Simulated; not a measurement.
# Relaxing Rb₂Te₃

Computed with DFT PBE, scalar-relativistic, plane waves, PAW. Cutoff 420 eV, Γ-centred k mesh, Gaussian smearing, no spin polarisation in the final step.

The start puts Rb₂Te₃ on the A-type sesquioxide structure type (P-3m1, No. 164), with Rb in place of La, Te in place of O, at a guessed volume.

```
CELL_PARAMETERS angstrom
5.35731 0.00000 0.00000
-2.67866 4.63957 0.00000
0.00000 0.00000 8.33511
ATOMIC_POSITIONS crystal
Rb 0.33333 0.66667 0.24500
Rb 0.66667 0.33333 0.75500
Te 0.00000 0.00000 0.00000
Te 0.33333 0.66667 0.64500
Te 0.66667 0.33333 0.35500
```

Cell and atoms relax at zero pressure; the relaxation can't lower the symmetry of the start. After a coarse first stage the cell is made exact in the group found at 0.06 Å.

Energies over the elements count from the elements' standard structures at the same level, with no empirical corrections.

Task: What does it relax into?

Result: It keeps P-3m1 (No. 164), but not the shape of the type it started on. Conventional cell: a = 5.143 Å, c = 11.140 Å. Around Rb lie 3 Te at 3.58 Å, 1 Te at 3.91 Å and 3 Te at 4.38 Å; around Te on Wyckoff site a (1 atom of the primitive cell) lie 6 Rb at 3.58 Å; Te on Wyckoff site d (2 atoms of the primitive cell) is coordinated by 3 Te at 3.05 Å.

Space group P-3m1 (No. 164). a = 5.143 Å, b = 5.143 Å, c = 11.140 Å, α = 90.00°, β = 90.00°, γ = 120.00°
```json
{"atom": "Rb", "site": "2d", "symmetry": "3m.", "x": "0.3333", "y": "0.6667", "z": "0.1803"}
{"atom": "Te", "site": "1a", "symmetry": "-3m.", "x": "0.0000", "y": "0.0000", "z": "0.0000"}
{"atom": "Te", "site": "2d", "symmetry": "3m.", "x": "0.3333", "y": "0.6667", "z": "0.5312"}
```

Task: What are its volume, energy, density and gap?

Result: The volume per atom is 51.03 Å³, the density is 3.60 g/cm³ and the energy over the elements is -0.47 eV/atom. The gap on the 12×12×4 mesh is 0 eV (a metal).

The final run used a 12×12×4 mesh on its 5-atom cell and 0.10 eV smearing. For metals, differences of a few meV/atom aren't resolved. Spin–orbit coupling is left out. Symmetry constrained the relaxation, so the result can be a saddle point.

Cost: 3 runs of about 2.9 core-minutes in all, on Intel Xeon 6975P-C (Granite Rapids) (shared hosts).